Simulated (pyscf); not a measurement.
Elementary routes open to O=Si: (SMILES O=[Si]) [singlet] + NH₃ (SMILES N) in the gas phase (singlet surface):
A. H₂N–Si:–OH (SMILES N[Si]O) [singlet] (H–N broken; N–Si, H–O formed)
B. H₂N–SiH=O (SMILES N[SiH]=O) (H–N broken; N–Si, H–Si formed)

Structures and frequencies: ωB97X-D3(BJ)/def2-SVP in PySCF.

### Question
Rank the routes by free-energy barrier at 600 K, lowest first, for ωB97M-D3(BJ)/def2-TZVP energies (ideal gas, 1 atm, RRHO with modes under 100 cm⁻¹ raised to 100, one conformer, R ln 2 for chiral ones without a mode under 150 cm⁻¹).

### Answer
A (1.06 eV), B (2.66 eV)

Route A is the fastest of these, ahead of the next by 1.60 eV. The most stable products are those of A (ΔG = -0.51 eV), so kinetics and thermodynamics agree. At 1200 K A is still the fastest. A: On the reactant side the descent ends in a bound adduct, 0.50 eV under the separated species and 0.71 eV under the saddle at ωB97X-D3(BJ)/def2-TZVP. On the product side the descent ends in a point that may be a rotor saddle (no frequency run), 0.08 eV over the lowest minimum found and 1.61 eV under the saddle at ωB97X-D3(BJ)/def2-TZVP. B: On the reactant side the descent ends in a bound adduct (not fully relaxed), 0.50 eV under the separated species and 2.39 eV under the saddle at ωB97X-D3(BJ)/def2-TZVP. Only these routes are compared; each barrier is that of the saddle found, and lower ones may exist. One closed-shell reference is unstable to symmetry breaking; treat the single-reference values with care.
